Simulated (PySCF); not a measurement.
Molecule: `C1[C@@H](C=C)[C@@H]1Cl`, C₅H₇Cl.

Cartesian coordinates in Å; atom numbers follow the order of the lines, from 1:
```xyz
13

C     1.813   -0.234   -0.634
C     1.236    0.242    0.458
C    -0.217    0.264    0.720
C    -1.130   -0.818    0.188
C    -1.181    0.546   -0.403
Cl   -2.579    1.561   -0.086
H     1.252   -0.662   -1.447
H     2.882   -0.214   -0.758
H     1.845    0.662    1.246
H    -0.488    0.674    1.684
H    -1.951   -1.132    0.813
H    -0.695   -1.610   -0.403
H    -0.790    0.721   -1.395
```

Frames of a GFN2-xTB Langevin trajectory at 200 K; GIAO PBE0/pcSseg-1 shieldings in PySCF 2.14, gas phase, non-relativistic; equivalent atoms averaged within each frame.

Chemical shifts δ = σref − σ; $^{13}$C (σref 186.93) and $^{1}$H (σref 31.72) vs TMS; $^{35}$Cl (σref 949.78) against HCl, all at this level. The references are static minima.

**Question.** How do the shifts (ppm) fluctuate along the trajectory?

**Answer.** 
```csv
time (fs),C2,C1,C5,C4,C3,Cl6,H9,H7,H8,H11
250,155.2,126.3,47.8,32.4,30.3,155,7.28,5.96,5.71,2.55
425,146.3,116.2,42.1,31.4,28.2,158,7.14,5.35,5.56,2.56
625,154.1,119.1,52.7,22.1,25.0,153,7.59,4.76,5.40,0.63
800,149.8,116.3,48.5,15.0,18.6,197,7.23,5.07,5.10,1.36
1000,147.5,117.1,48.0,31.7,32.2,153,7.02,5.30,5.18,1.26
mean of frames,150.5,119.0,47.8,26.5,26.8,163,7.25,5.29,5.39,1.67
standard deviation,3.9,4.3,3.8,7.7,5.3,19,0.21,0.44,0.26,0.85
```

5 frames give an uncertainty of the mean of about the standard deviation over 2.2 at best, since frames this close in time may not be independent; classical motion lacks zero-point vibration, and the reference would need the same averaging.

Run times: 5 timed runs behind this (PBE0/pcSseg-1 NMR shielding; inputs of 13 atoms) took 11 to 12 s of wall time each (median 11 s), on one thread of Arm Neoverse V2. The hosts were shared, so the times are rough.
